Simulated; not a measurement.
ClNa, triplet, at the geometry of the source list (a higher spin typed on purpose: for a closed-shell molecule this is an excited state); PBE0/6-31G.

Here is a job for the program.
Input:
```yaml
crystal:
  periodic: [false, false, false]
  atoms:
    - {symbol: Na, position_ang: [-0.68920000, -0.60870000, -0.64730000]}
    - {symbol: Cl, position_ang: [0.68920000, 0.60870000, 0.64730000]}
basis:
  gaussian:
    orbitals: 6-31G
hamiltonian:
  xc: pbe0
magnetization: {spin_polarized: true, initial_magnetization: 2}
output: {forces: true}
```

Q: Write the output that the program gives for this input, abridged.

A: 
```
Functional definition: PBE0
275 factors; integrals over basis functions are off by at most 1.3e-4 eV
mean field evaluation 1: about -16928.0235 eV, gradient 1.4e0 eV
mean field evaluation 2: about -16928.0574 eV, gradient 3.0e-1 eV
mean field evaluation 4: about -16928.0855 eV, gradient 4.8e-2 eV
mean field evaluation 8: about -16928.0856 eV, gradient 1.2e-4 eV
mean field evaluation 16: about -16928.0856 eV, gradient 1.9e-5 eV
mean field -16928.08559256 eV, -622.0956712582 hartree, gradient 1.9e-5 eV, S^2 2.000201; 1 other end points of the search recorded, 0 dependent functions left out
the calculation of the forces begins
reference -16928.08562430 eV, -622.0956724244 hartree; 15, 13 occupied and 11, 13 virtual orbitals, 275 factors
Total energy: -16928.08562430 eV, -622.0956724244 hartree
Atom 0 at    -0.689200    -0.608700    -0.647300 Å, force    -1.845328    -1.629790    -1.733141 eV/Å
Atom 1 at     0.689200     0.608700     0.647300 Å, force     1.845328     1.629790     1.733141 eV/Å
Dipole moment:     0.310200     0.273968     0.291342 e Å
```
